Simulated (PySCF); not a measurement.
# CHO2 (SMILES [O]C=O) at UMP2/STO-3G

What is the vertical doublet–quartet gap of CHO2 at UMP2/STO-3G? 

The calculation is run with PySCF 2.14.0.

12 further runs of the same task are left out: 3 that didn't finish, 9 set aside as unsound or not needed.

## Step 1: The system as given

The species is CHO2 (4 atoms), meant as a doublet with charge 0. SMILES: `[O]C=O`. The shape is that of a PBE0-D4/def2-TZVP optimisation.

Bond lengths: O1–C2 1.215 Å, C2–O3 1.215 Å, C2–H4 1.171 Å. Angles: O1–C2–O3 145.7°, O1–C2–H4 107.1°, O3–C2–H4 107.1°.

## Step 2: The energy at UMP2/STO-3G

Contents of job.py:

```python
# [O]C=O
from pyscf import gto, mp

mol = gto.Mole()
mol.atom = '''
O       -1.139100       0.040200       0.481900
C       -0.004500      -0.097700       0.071000
O        1.014500      -0.755200       0.138000
H        0.184800       0.752600      -0.711300
'''
mol.basis = 'sto-3g'
mol.max_memory = 1860
mol.charge = 0
mol.spin = 1
mol.verbose = 3
mol.build()

calc0 = mol.UHF()
calc0.conv_tol = 1e-10
calc0.kernel()
if not calc0.converged:
    calc0 = calc0.newton().run(calc0.mo_coeff, calc0.mo_occ)

pt = mp.MP2(calc0, frozen=3).run()
etot = pt.e_tot
print(f'total energy: {etot:.8f} hartree')
```

Run with:

```
$ OMP_NUM_THREADS=1 python job.py
```

The log of the run:

```text
converged SCF energy = -185.51440875022  <S^2> = 0.77890992  2S+1 = 2.0287039
E(UMP2) = -185.712287784501  E_corr = -0.197879034281275
E(SCS-UMP2) = -185.700325008182  E_corr = -0.18591625796257
total energy: -185.71228778 hartree
```

It took 0.76 s on 1 thread of Arm Neoverse V2, shared host; peak memory 0.11 GiB.

## Step 3: The quartet, same level

Contents of job.py:

```python
from pyscf import gto, mp

system = gto.M(
    atom=[
    ('O', (-1.139100, 0.040200, 0.481900)),
    ('C', (-0.004500, -0.097700, 0.071000)),
    ('O', (1.014500, -0.755200, 0.138000)),
    ('H', (0.184800, 0.752600, -0.711300)),
],
    basis='sto-3g',
    max_memory=1860,
    verbose=4,
    spin=3,
    charge=0,
)

mf = system.UHF()
mf.conv_tol = 1e-10
mf.kernel()
if not mf.converged:
    mf = mf.newton().run(mf.mo_coeff, mf.mo_occ)

pt = mp.MP2(mf, frozen=3).run()
e_tot = pt.e_tot
print('E = %.10f Eh' % e_tot)
```

Run with:

```
$ OMP_NUM_THREADS=1 python job.py
```

The log of the run:

```text
PySCF version 2.14.0

[INPUT] num. atoms = 4
[INPUT] num. electrons = 23
[INPUT] charge = 0
[INPUT] spin (= nelec alpha-beta = 2S) = 3
[INPUT] symmetry False subgroup None
[INPUT] Mole.unit = angstrom
[INPUT] Symbol           X                Y                Z      unit          X                Y                Z       unit  Magmom
[INPUT]  1 O     -1.139100000000   0.040200000000   0.481900000000 AA   -2.152587028492   0.075966990208   0.910659019428 Bohr   0.0
[INPUT]  2 C     -0.004500000000  -0.097700000000   0.071000000000 AA   -0.008503767561  -0.184626242370   0.134170554844 Bohr   0.0
[INPUT]  3 O      1.014500000000  -0.755200000000   0.138000000000 AA    1.917127153371  -1.427121169272   0.260782205190 Bohr   0.0
[INPUT]  4 H      0.184800000000   0.752600000000  -0.711300000000 AA    0.349221387820   1.422207881348  -1.344162192403 Bohr   0.0

nuclear repulsion = 63.5390372779591
number of shells = 10
number of NR pGTOs = 48
number of NR cGTOs = 16
basis = sto-3g
ecp = {}

******** <class 'pyscf.scf.uhf.UHF'> ********
method = UHF
initial guess = minao
damping factor = 0
level_shift factor = 0
DIIS = <class 'pyscf.scf.diis.CDIIS'>
diis_start_cycle = 1
diis_space = 8
diis_damp = 0
SCF conv_tol = 1e-10
SCF conv_tol_grad = None
SCF max_cycles = 50
direct_scf = True
direct_scf_tol = 1e-13
number electrons alpha = 13  beta = 10
Set gradient conv threshold to 1e-05
init E= -186.15434492925
[... the frontier-level lines of each cycle are left out ...]


cycle= 1 E= -185.320447470857  delta_E= 0.834  |g|= 0.317  |ddm|= 2.33
cycle= 2 E= -185.421036375866  delta_E= -0.101  |g|= 0.118  |ddm|= 0.481
cycle= 3 E= -185.436961266574  delta_E= -0.0159  |g|= 0.0506  |ddm|= 0.168
cycle= 4 E= -185.442122128269  delta_E= -0.00516  |g|= 0.0133  |ddm|= 0.127
cycle= 5 E= -185.442486387277  delta_E= -0.000364  |g|= 0.00729  |ddm|= 0.0314
cycle= 6 E= -185.442648574764  delta_E= -0.000162  |g|= 0.00234  |ddm|= 0.0329
cycle= 7 E= -185.442662747939  delta_E= -1.42e-05  |g|= 0.000744  |ddm|= 0.009
cycle= 8 E= -185.442664581596  delta_E= -1.83e-06  |g|= 0.000358  |ddm|= 0.00326
cycle= 9 E= -185.442665007035  delta_E= -4.25e-07  |g|= 0.000122  |ddm|= 0.00182
cycle= 10 E= -185.442665042219  delta_E= -3.52e-08  |g|= 2.69e-05  |ddm|= 0.00052
cycle= 11 E= -185.442665043563  delta_E= -1.34e-09  |g|= 6.33e-06  |ddm|= 9.3e-05
cycle= 12 E= -185.442665043632  delta_E= -6.87e-11  |g|= 1.86e-06  |ddm|= 2.08e-05
Extra cycle  E= -185.442665043639  delta_E= -7.28e-12  |g|= 1.49e-06  |ddm|= 3.74e-06
converged SCF energy = -185.442665043639  <S^2> = 3.7613899  2S+1 = 4.0056909

******** <class 'pyscf.mp.ump2.UMP2'> ********
nocc = (np.int64(10), np.int64(7)), nmo = (13, 13)
frozen orbitals 3
E(UMP2) = -185.511407913317  E_corr = -0.0687428696785381
E(SCS-UMP2) = -185.512455780449  E_corr = -0.0697907368098765
E_corr(same-spin) = -0.0146546616973491
E_corr(oppo-spin) = -0.054088207981189
E = -185.5114079133 Eh
```

Wall time 0.85 s (1 thread of Arm Neoverse V2, shared host); peak memory 0.11 GiB.

## Step 4: Summary of results

At UMP2/STO-3G, 3 core orbitals frozen:

| quantity | value |
| --- | --- |
| doublet: total energy | -185.71229 Eh |
| doublet: dipole moment (Hartree–Fock density) | 1.43 D |
| doublet: HOMO energy (Hartree–Fock orbitals) (highest over α and β) | -7.02 eV |
| doublet: LUMO energy (Hartree–Fock orbitals) (lowest over α and β) | 2.72 eV |
| doublet: correlation energy (3 core orbitals frozen) | -197.9 mEh |
| doublet: ⟨S²⟩ of the reference determinant | 0.779 |
| quartet: total energy | -185.51141 Eh |
| quartet: dipole moment (Hartree–Fock density) | 0.45 D |
| quartet: HOMO energy (Hartree–Fock orbitals) (highest over α and β) | -4.56 eV |
| quartet: LUMO energy (Hartree–Fock orbitals) (lowest over α and β) | 6.71 eV |
| quartet: correlation energy (3 core orbitals frozen) | -68.7 mEh |
| quartet: ⟨S²⟩ of the reference determinant | 3.761 |
| vertical energy of the quartet above the doublet | 5.466 eV |

**Reading.** At this shape the quartet lies 5.47 eV (126 kcal/mol) above the doublet. In a minimal basis such a difference can be off by several eV, whatever the method. Mulliken charges (quartet) of the mean-field density run from -0.08 on O1 to +0.08 on H4; they depend strongly on the basis.
